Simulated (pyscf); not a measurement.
Structures and frequencies: ωB97X-D3(BJ)/def2-SVP in PySCF.

### Question
O=Cr(=O)(OH)–OH (SMILES [O]=[Cr](=[O])([OH])[OH]) + H₂S (SMILES S) → O=Cr(=O)(OH)–SH (SMILES [O]=[Cr](=[O])([OH])[SH]) + H₂O (SMILES O)
Surface: singlet. Broken: Cr–O, H–S. Formed: Cr–S, H–O. Give ΔE‡ and ΔE from ωB97M-D3(BJ)/def2-TZVP, relative to the separated reactants.

### Answer
ΔE‡ = 20.2 kcal/mol, ΔE = -2.2 kcal/mol. Zero-point energy shifts the barrier by +0.6 kcal/mol. It is a four-centre exchange, with an imaginary mode of 1102i cm⁻¹. On the reactant side the descent ends in a complex, 7.0 kcal/mol under the separated species and 24.5 kcal/mol under the saddle at ωB97X-D3(BJ)/def2-TZVP. At ωB97X-D3(BJ)/def2-TZVP the barrier from the zero used here is 17.5 kcal/mol. One saddle was located; it need not be the lowest between these sides.
